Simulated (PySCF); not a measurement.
Molecule: `C=CC=C`, C4H6.

Structure with atom numbers: `[CH2:1]=[CH:2][CH:3]=[CH2:4]`. Hydrogens are named by the atom that carries them. Ha(C4) is cis to C2; Ha(C1) is cis to C3; Hb(C4) is trans to C2; Hb(C1) is trans to C3.

Geometry PBE0-D3(BJ)/def2-SVP throughout; GIAO in PySCF, gas phase, one conformer, non-relativistic; equivalent atoms averaged; basis pcSseg-2.

**Question.** How do the absolute shieldings σ depend on the functional? (ppm; last column core-seconds on shared hosts with different chips, so compare them loosely; the GGAs took longer than the global hybrids here, which isn't the general rule, and the cause wasn't traced)

**Answer.** 
```
functional                    kind  C2/C3  C1/C4  H(C2)/H(C3)  Ha(C1)/Ha(C4)  Hb(C1)/Hb(C4)  core-s
        HF            Hartree–Fock   43.6   65.2        24.98          26.22          26.36      13
       LDA                     LDA   23.2   47.6        23.95          25.21          25.28      29
       PBE                     GGA   28.9   52.9        24.47          25.73          25.83      35
      BLYP                     GGA   24.3   50.0        24.76          26.02          26.13      35
      BP86                     GGA   29.4   53.2        24.57          25.81          25.90      35
      OPBE                     GGA   40.1   61.5        24.45          25.73          25.80      37
       KT2                     GGA   41.1   64.4        24.69          25.92          26.03      35
       KT3                     GGA   42.0   65.0        24.86          26.11          26.22      34
     B97-D                     GGA   33.8   57.4        24.80          26.04          26.15      34
     B3LYP           global hybrid   27.7   52.2        24.74          25.99          26.10      27
      PBE0           global hybrid   33.2   55.8        24.51          25.76          25.86      12
  mPW1PW91           global hybrid   32.7   55.3        24.58          25.83          25.92      26
      WP04           global hybrid   23.7   46.1        25.29          26.44          26.51      20
     B97-2           global hybrid   35.9   58.3        24.70          25.94          26.03      19
 BHandHLYP           global hybrid   33.0   56.2        24.78          26.02          26.13      17
 CAM-B3LYP  range-separated hybrid   28.6   52.5        24.62          25.86          25.96      24
   wB97X-D  range-separated hybrid   32.7   55.1        24.64          25.85          25.93      30
   LC-wPBE  range-separated hybrid   32.8   53.8        24.50          25.70          25.76      33
```

**Question.** Which nucleus moves most, in ppm?

**Answer.** C2/C3 (alkene CH): from 23.2 ppm with LDA to 43.6 ppm with HF. The smallest spread is 1.23 ppm, at Hb(C1)/Hb(C4). Proton shifts span only some 12 ppm, so a few tenths of a ppm matter as much there as several ppm in carbon.

Hardware for the timed runs behind this: one thread of Arm Neoverse N1 or Arm Neoverse V2 (where recorded). Some machines were shared with other jobs.
